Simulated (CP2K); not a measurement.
**AlH5O (SMILES [OH2+][AlH3-]): AM1**

What is the energy difference between two shapes of AlH5O at AM1? 

Program for the calculation: CP2K 2026.2.

2 further runs of the same task are left out: 1 that didn't finish, 1 set aside as unsound or not needed.

**1. The system as given**

AlH5O has 7 atoms, charge 0, and is taken as a singlet. SMILES: `[OH2+][AlH3-]`. Geometry: a GFN2-xTB relaxation, a rough one for these elements and not checked as a minimum.

Bond lengths: O1–Al2 1.890 Å, O1–H3 0.964 Å, O1–H4 0.965 Å, Al2–H5 1.573 Å, Al2–H6 1.575 Å, Al2–H7 1.570 Å. Angles: O1–Al2–H5 95.5°, O1–Al2–H6 95.0°, O1–Al2–H7 100.9°, Al2–O1–H3 123.9°, Al2–O1–H4 124.0°, H5–Al2–H6 120.1°, H5–Al2–H7 117.6°, H6–Al2–H7 117.8°, H3–O1–H4 111.4°.

**2. A single-point energy at AM1**

Contents of calc.inp:

```
&GLOBAL
 PROJECT_NAME calc
 RUN_TYPE ENERGY
 PRINT_LEVEL MEDIUM
&END GLOBAL

&FORCE_EVAL
 METHOD Quickstep
 &DFT
  &QS
   METHOD AM1
   EPS_DEFAULT 1.0E-10
   &SE
    &COULOMB
     CUTOFF [angstrom] 50
     RC_RANGE [angstrom] 0
    &END COULOMB
    &EXCHANGE
     CUTOFF [angstrom] 50
     RC_RANGE [angstrom] 0
    &END EXCHANGE
   &END SE
  &END QS
  &POISSON
   PERIODIC NONE
   POISSON_SOLVER ANALYTIC
  &END POISSON
  &SCF
   SCF_GUESS ATOMIC
   EPS_SCF 1.0E-06
   MAX_SCF 40
   &OT
    MINIMIZER CG
    PRECONDITIONER FULL_ALL
   &END OT
   &OUTER_SCF
    EPS_SCF 1.0E-06
    MAX_SCF 10
   &END OUTER_SCF
  &END SCF
  &PRINT
   &MOMENTS
    PERIODIC F
    REFERENCE COM
    MAX_MOMENT 1
   &END MOMENTS
   &MO_CUBES
    NLUMO 1
    NHOMO -1
    WRITE_CUBE F
   &END MO_CUBES
   &HIRSHFELD OFF
   &END HIRSHFELD
  &END PRINT
 &END DFT
 &SUBSYS
  &CELL
   ABC 12.6 12.9 12.6
   PERIODIC NONE
  &END CELL
  &COORD
   UNIT bohr
   O     -0.3307021    -1.8782744     0.0653278
   Al     0.2409779     1.6424366    -0.1069396
   H     -1.4458295    -2.6694838     1.2698204
   H      0.6421289    -3.1160639    -0.8533247
   H      0.9589604     1.6738627    -2.9910018
   H     -2.5059469     2.3941696     0.7549078
   H      2.4403923     1.9533343     1.8612102
  &END COORD
  &TOPOLOGY
   &CENTER_COORDINATES
   &END CENTER_COORDINATES
  &END TOPOLOGY
 &END SUBSYS
&END FORCE_EVAL
```

Started as:

```
$ OMP_NUM_THREADS=1 cp2k.psmp -i calc.inp > calc.out 2>&1
```

Standard output:

```text
CP2K| version string:                                       CP2K version 2026.2
[...]
 GLOBAL| Method name                                                        CP2K
[...]
 GLOBAL| Run type                                                         ENERGY
[...]
                             - Atoms:                                          7
[...]
                             - Spherical basis functions:                     13
[...]
 Number of electrons:                                                         14
[...]
     1 OT CG       0.15E+00    0.0     0.35030837       -13.3700018871 -1.34E+01
[...]
     9 OT CG       0.39E+00    0.0     0.00000029       -16.1311639289 -3.69E-11
  *** SCF run converged in     9 steps ***
  Core-core repulsion energy [eV]:                            486.25984547988571
  Core Hamiltonian energy [eV]:                              -696.79218440066893
  Two-electron integral energy [eV]:                         -456.83790960273018
  Electronic energy [eV]:                                    -925.21113920203413
  Total energy [eV]:                                         -438.95129372214825
  Atomic reference energy [eV]:                               436.82898675301118
  Heat of formation [kcal/mol]:                               -48.94156525338956
[...]
 SE_DIPOLE| Moment [Debye]          0.61887661       5.07430960      -0.45036431
 SE_DIPOLE| Derivative [a.u.]       0.00000000       0.00000000       0.00000000
 *** WARNING in qs_scf_post_se.F:140 :: Printing of MO cube files not ***
 *** implemented for Semi-Empirical method.                           ***
 ENERGY| Total FORCE_EVAL ( QS ) energy [hartree]            -16.131163928893223
[...]
```

It took 2.7 s on 1 thread of Intel Xeon Platinum 8488C (Sapphire Rapids), shared host; peak memory 0.18 GiB.

**3. The distorted shape**

Contents of mol.inp:

```
&FORCE_EVAL
 METHOD Quickstep
 &DFT
  &QS
   METHOD AM1
   EPS_DEFAULT 1.0E-10
   &SE
    &COULOMB
     CUTOFF [angstrom] 50
     RC_RANGE [angstrom] 0
    &END
    &EXCHANGE
     CUTOFF [angstrom] 50
     RC_RANGE [angstrom] 0
    &END
   &END
  &END
  &POISSON
   PERIODIC NONE
   POISSON_SOLVER ANALYTIC
  &END
  &SCF
   SCF_GUESS ATOMIC
   EPS_SCF 1.0E-06
   MAX_SCF 40
   &OT
    MINIMIZER CG
    PRECONDITIONER FULL_ALL
   &END
   &OUTER_SCF
    EPS_SCF 1.0E-06
    MAX_SCF 10
   &END
  &END
  &PRINT
   &MOMENTS
    PERIODIC F
    REFERENCE COM
    MAX_MOMENT 1
   &END
   &MO_CUBES
    NLUMO 1
    NHOMO -1
    WRITE_CUBE F
   &END
   &HIRSHFELD OFF
   &END
  &END
 &END
 &SUBSYS
  &CELL
   ABC 12.6 12.9 12.6
   PERIODIC NONE
  &END
  &COORD
   UNIT bohr
   O     -0.2814218    -1.8977442     0.0282174
   Al     0.2525468     1.5271179    -0.0693662
   H     -1.3912806    -2.6457167     1.2232481
   H      0.6522106    -3.0964353    -0.8439725
   H      0.9540528     1.7152779    -3.0370469
   H     -2.5140992     2.3674602     0.6665518
   H      2.4705958     1.9513482     1.8571529
  &END
  &TOPOLOGY
   &CENTER_COORDINATES
   &END
  &END
 &END
&END

&GLOBAL
 PROJECT mol
 RUN_TYPE ENERGY
 PRINT_LEVEL MEDIUM
&END
```

Started as:

```
$ OMP_NUM_THREADS=1 cp2k.psmp -i mol.inp -o mol.out
```

Standard output:

```text
CP2K| version string:                                       CP2K version 2026.2
[...]
 GLOBAL| Method name                                                        CP2K
[...]
 GLOBAL| Run type                                                         ENERGY
[...]
                             - Atoms:                                          7
[...]
                             - Spherical basis functions:                     13
[...]
 Number of electrons:                                                         14
[...]
     1 OT CG       0.15E+00    0.1     0.35461169       -13.3211270261 -1.33E+01
[...]
     9 OT CG       0.43E+00    0.0     0.00000036       -16.1282209765 -5.85E-11
  *** SCF run converged in     9 steps ***
  Core-core repulsion energy [eV]:                            491.36885412436754
  Core Hamiltonian energy [eV]:                              -696.81245372252124
  Two-electron integral energy [eV]:                         -466.85522463164773
  Electronic energy [eV]:                                    -930.24006603834493
  Total energy [eV]:                                         -438.87121191397750
  Atomic reference energy [eV]:                               436.82898675301118
  Heat of formation [kcal/mol]:                               -47.09483473928660
[...]
 SE_DIPOLE| Moment [Debye]          0.64319989       5.31648526      -0.52305760
 SE_DIPOLE| Derivative [a.u.]       0.00000000       0.00000000       0.00000000
 *** WARNING in qs_scf_post_se.F:140 :: Printing of MO cube files not ***
 *** implemented for Semi-Empirical method.                           ***
 ENERGY| Total FORCE_EVAL ( QS ) energy [hartree]            -16.128220976465926
[...]
```

It took 2.6 s on 1 thread of Intel Xeon Platinum 8488C (Sapphire Rapids), shared host; peak memory 0.18 GiB.

**4. Summary of results**

At AM1:

| quantity | value |
| --- | --- |
| first shape: total energy | -16.13116 Eh |
| first shape: dipole moment | 5.13 D |
| first shape: heat of formation | -48.9 kcal/mol |
| distorted shape: total energy | -16.12822 Eh |
| distorted shape: dipole moment | 5.38 D |
| distorted shape: heat of formation | -47.1 kcal/mol |
| energy change with the atoms displaced | 0.080 eV |

In words: With the atoms displaced the energy rises by 0.08 eV (7.7 kJ/mol). The first shape isn't relaxed at this level, so the change isn't measured from a minimum.
